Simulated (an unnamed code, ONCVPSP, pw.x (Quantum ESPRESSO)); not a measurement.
# radium: does the ONCV potential hold in the solid?

```
Element                 : radium (Ra)
Generator               : ONCVPSP 4.0.1.1 (patched build)
Type                    : optimised norm-conserving Vanderbilt (ONCV)
Functional              : PBE
Relativity              : scalar-relativistic
Frozen core             : [Xe] 4f14 5d10
Valence charge          : 10
Reference configuration : 6s2 6p6 7s2
Partial waves           : 6s+7s: rc 3.25 bohr, ncon 3, nbas 6, qcut 3.6 1/bohr, 2 projectors; 6p: rc 2.75 bohr, ncon 4, nbas 7, qcut 4.2 1/bohr, 2 projectors, debl 2.7 Ha; d scattering state at 0.32 Ha: rc 3.15 bohr, ncon 3, nbas 7, qcut 2.9 1/bohr, 1 projector
Local potential         : polynomial inside 2.50 bohr (lpopt 5, dvloc0 0 Ha)
Core correction         : Teter function, fcfact 2.75, rcfact 1.8
```

In the d channel the program set the typed energies aside and used 0.050 Ha.

Crystal test: fcc Ra in pw.x 7.5, no spin, 9³ k-points, Fermi–Dirac smearing 0.01 Ry, cutoffs 50/200 Ry. The reference is all-electron LAPW (unnamed code) with the same functional, mesh and smearing; V0 and B0 come from Birch–Murnaghan fits to the pressures at five volumes. Errors are pseudo minus all-electron; Δ is the rms difference of the E(V) curves that follow from these fits, minima aligned, over ±6 % about the mean V0. Mesh and smearing are coarse, so the numbers serve the comparison and aren't converged zero-temperature values; the lattice is a test structure that the element need not adopt.

The all-electron pressure does not pass through zero within these volumes, so pressures are compared.

Question: How far does the potential miss the all-electron equation of state?

Answer: mean pressure error (GPa): +0.11. This is a poor potential for the solid.

| V (Å³/atom) | P all-electron (GPa) | P pseudo (GPa) |
| --- | --- | --- |
| 64.820 | 0.85 | 0.98 |
| 66.526 | 0.60 | 0.72 |
| 68.232 | 0.38 | 0.49 |
| 69.938 | 0.19 | 0.28 |
| 71.644 | 0.01 | 0.09 |

Question: At the middle volume, how do free energy and pressure move when the wave cutoff is lowered (ecutrho kept at four times it)?

Answer:

```tsv
cutoff (Ry)	shift of F (meV/atom)	shift of P (GPa)
22	+2.7	-0.01
30	+1.5	-0.00
40	+0.3	-0.01
```

Input at the middle volume:

```
&control
  calculation='scf', prefix='x', pseudo_dir='./', outdir='./tmp', tstress=.true., disk_io='low'
/
&system
  ibrav=0, nat=1, ntyp=1, ecutwfc=50, ecutrho=200, nbnd=12,
  occupations='smearing', smearing='fd', degauss=0.01
/
&electrons
  conv_thr=1e-09, mixing_beta=0.4, electron_maxstep=70
/
ATOMIC_SPECIES
Ra 1.0 Ra.UPF
CELL_PARAMETERS angstrom
  0.00000000 3.24329188 3.24329188
  3.24329188 0.00000000 3.24329188
  3.24329188 3.24329188 0.00000000
ATOMIC_POSITIONS crystal
Ra 0.0000 0.0000 0.0000
K_POINTS automatic
9 9 9 0 0 0
```

```bash
pw.x < Ra.scf.in > Ra.scf.out
```

Lines of the output:

```
Message from routine setup:
     using ibrav=0 with symmetry is DISCOURAGED, use correct ibrav instead
     lattice parameter (alat)  =       8.6676  a.u.
     unit-cell volume          =     460.4524 (a.u.)^3
     number of electrons       =        10.00
     number of Kohn-Sham states=           12
     kinetic-energy cutoff     =      50.0000  Ry
     charge density cutoff     =     200.0000  Ry
     scf convergence threshold =      1.0E-09
     Exchange-correlation= PBE
     number of k points=    35  Fermi-Dirac smearing, width (Ry)=  0.0100
     iteration #  1     ecut=    50.00 Ry     beta= 0.40
     total energy              =     -56.08908469 Ry
     estimated scf accuracy    <       0.00150917 Ry
     iteration #  2     ecut=    50.00 Ry     beta= 0.40
     total energy              =     -56.08912846 Ry
     estimated scf accuracy    <       0.00028465 Ry
     iteration #  3     ecut=    50.00 Ry     beta= 0.40
     total energy              =     -56.08917574 Ry
     estimated scf accuracy    <       0.00001909 Ry
     iteration #  4     ecut=    50.00 Ry     beta= 0.40
     total energy              =     -56.08917699 Ry
     estimated scf accuracy    <       0.00000014 Ry
     iteration #  5     ecut=    50.00 Ry     beta= 0.40
     total energy              =     -56.08917704 Ry
     estimated scf accuracy    <       0.00000003 Ry
     iteration #  6     ecut=    50.00 Ry     beta= 0.40
     total energy              =     -56.08917704 Ry
     estimated scf accuracy    <          2.2E-09 Ry
     iteration #  7     ecut=    50.00 Ry     beta= 0.40
     the Fermi energy is     6.1205 ev
!    total energy              =     -56.08917704 Ry
     estimated scf accuracy    <          4.1E-10 Ry
     smearing contrib. (-TS)   =      -0.00590138 Ry
     The total energy is F=E-TS. E is the sum of the following terms:
     one-electron contribution =     -10.78430318 Ry
     hartree contribution      =       7.84620400 Ry
     xc contribution           =     -15.74175092 Ry
     ewald contribution        =     -37.40342555 Ry
     convergence has been achieved in   7 iterations
          total   stress  (Ry/bohr**3)                   (kbar)     P=        4.91
```

The run at the middle volume (35 k-points, 7 iterations) took about 16 s on one core of a shared host (Intel(R) Xeon(R) Platinum 8259CL CPU @ 2.50GHz, 48 threads, 187 GiB, load 31).
